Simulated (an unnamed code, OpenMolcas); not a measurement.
# Errors in the atomisation enthalpy at 298 K

10 molecules with nitrogen; the atomisation enthalpy at 298 K in kJ/mol, computed less measured. Shapes, held fixed at every level: PBE0-D4/def2-TZVP. Flexible molecules stand in one conformer, not always the lowest. Thermal terms are harmonic and unscaled (PBE0-D4/def2-TZVP); the spin-orbit lowering of the free atoms is taken from their spectra. Programs: unnamed code, OpenMolcas 26.06. A level may come from different programs for different species; with the same settings they agree closely. Measured values: Active Thermochemical Tables, CRC Handbook of Chemistry and Physics, NIST-JANAF tables.

Levels: A = B3LYP/6-31G* (spherical functions); B = BHLYP-D4/def2-TZVPP; C = r2SCAN0-D4/def2-TZVPP; D = MP2/def2-SVP.

```json
{"molecule": "N2O (nitrous oxide)", "from tabulated heats": "1112", "A": "-4", "B": "-153", "C": "-93", "D": "-29"}
{"molecule": "CHNS (isothiocyanic acid)", "from tabulated heats": "1557", "A": "-24", "B": "-96", "C": "-46", "D": "-73"}
{"molecule": "NF3 (nitrogen trifluoride)", "from tabulated heats": "843", "A": "+28", "B": "-163", "C": "-84", "D": "-80"}
{"molecule": "CH3N (methanimine)", "from tabulated heats": "1755", "A": "-11", "B": "-65", "C": "-53", "D": "-103"}
{"molecule": "HNO3 (peroxynitrous acid)", "from tabulated heats": "1451", "A": "-20", "B": "-234", "C": "-124", "D": "-118"}
{"molecule": "CH3NO (formamide)", "from tabulated heats": "2286", "A": "-26", "B": "-112", "C": "-68", "D": "-105"}
{"molecule": "N2H4 (hydrazine)", "from tabulated heats": "1721", "A": "-33", "B": "-68", "C": "-68", "D": "-175"}
{"molecule": "C3H3NO (oxazole)", "from tabulated heats": "3542", "A": "-17", "B": "-179", "C": "-81", "D": "-83"}
{"molecule": "C3H5N (isocyanoethane)", "from tabulated heats": "3571", "A": "-22", "B": "-122", "C": "-79", "D": "-128"}
{"molecule": "C4H11N (SMILES CC(C)(C)N)", "from tabulated heats": "5859", "A": "-42", "B": "-141", "C": "-67", "D": "-249"}
```

(1) Sum up the errors.

Answers

(1) 
| level | kind | mean error | mean absolute error | worst case |
| --- | --- | --- | --- | --- |
| B3LYP/6-31G* (spherical functions) | global hybrid | -17.1 | 22.7 | C4H11N |
| BHLYP-D4/def2-TZVPP | global hybrid | -133.3 | 133.3 | HNO3 |
| r2SCAN0-D4/def2-TZVPP | global hybrid | -76.3 | 76.3 | HNO3 |
| MP2/def2-SVP | perturbation theory | -114.3 | 114.3 | C4H11N |

On this set B3LYP/6-31G* (spherical functions) has the smallest mean absolute error and BHLYP-D4/def2-TZVPP the largest. B3LYP/6-31G* (spherical functions) is too low in 9 of 10; BHLYP-D4/def2-TZVPP is too low in 10 of 10; r2SCAN0-D4/def2-TZVPP is too low in 10 of 10; MP2/def2-SVP is too low in 10 of 10. The heats of NF3 come from older tables and can be uncertain by 10 kJ/mol or more. Correlated wave functions converge slowly with the basis. The set is small.

Cost, on various AMD EPYC, Arm Neoverse and Intel Xeon processors (where recorded): BHLYP-D4/def2-TZVPP single point in the unnamed code (10 runs, 3 to 16 atoms), 0.4 to 6 s each on 2 to 4 threads; r2SCAN0-D4/def2-TZVPP single point in the unnamed code (10 runs, 3 to 16 atoms), 0.5 to 7.5 s each on 2 to 4 threads; PBE0-D4/def2-TZVP vibrational analysis in the unnamed code (10 runs, 3 to 16 atoms), 7 s to 5.1 min each on 2 to 4 threads. Each time covers all that its run computed. Some hosts were shared, and the unnamed code was a development build.
